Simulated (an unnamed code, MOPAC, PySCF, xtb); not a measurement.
Pair of molecules: H2O (SMILES O) (first 3 atoms) with C2H4 (SMILES C=C); geometry from B3LYP-D3(BJ)/def2-TZVP, rigid monomers moved along the line of their centres of mass till H3···C5 is 2.24 Å.
(charge 0, multiplicity 1):
```json
[
 {"atom": "O", "x (Å)": "0.1368", "y (Å)": "0.0734", "z (Å)": "-0.5066"},
 {"atom": "H", "x (Å)": "-0.6768", "y (Å)": "0.5221", "z (Å)": "-0.7576"},
 {"atom": "H", "x (Å)": "0.1165", "y (Å)": "0.0402", "z (Å)": "0.4589"},
 {"atom": "C", "x (Å)": "-0.3081", "y (Å)": "-0.5772", "z (Å)": "2.5674"},
 {"atom": "C", "x (Å)": "0.3202", "y (Å)": "0.5902", "z (Å)": "2.6176"},
 {"atom": "H", "x (Å)": "-1.3876", "y (Å)": "-0.6460", "z (Å)": "2.6292"},
 {"atom": "H", "x (Å)": "0.2316", "y (Å)": "-1.5110", "z (Å)": "2.4663"},
 {"atom": "H", "x (Å)": "1.3998", "y (Å)": "0.6594", "z (Å)": "2.5597"},
 {"atom": "H", "x (Å)": "-0.2199", "y (Å)": "1.5235", "z (Å)": "2.7223"}
]
```

Monomers are frozen at their geometry in the pair; levels with a basis set take the counterpoise correction. Rows marked so take none.

Correlated levels freeze the cores. CBS: X⁻³ extrapolation of the correlation energy, Hartree–Fock from the larger set. Rows in 6-31G* carry no dispersion term and start afresh at each structure (6-31G* with six Cartesian d functions). The state that PM7 reach isn't checked; PM7 holds dispersion and hydrogen-bond terms.

The values were computed with the unnamed code; MOPAC for PM7 (differences of heats of formation); PySCF for 6-31G* rows, the dispersion terms; xtb for the GFN methods. Each number belongs to the level named beside it.

| level | interaction energy (meV) |
|---|---|
| GFN-FF | -96.2 |
| PM7 | -34.9 |
| GFN2-xTB | -59.2 |
| r2SCAN-D3(BJ)/def2-TZVPPD | -107.5 |
| B3LYP/6-31G* | -31.4 |
| B3LYP/6-31G* (no counterpoise) | -97.0 |
| MP2/CBS(aug-cc-pVDZ, aug-cc-pVTZ) | -89.9 |
| CCSD/aug-cc-pVDZ | ? |
| MP2/CBS(aug-cc-pVDZ, aug-cc-pVTZ) + ΔCCSD(T)/aug-cc-pVDZ | ? |

Q: Fill in the missing entries.

A: 
- CCSD/aug-cc-pVDZ, interaction energy (meV): -21.3
- MP2/CBS(aug-cc-pVDZ, aug-cc-pVTZ) + ΔCCSD(T)/aug-cc-pVDZ, interaction energy (meV): -75.0
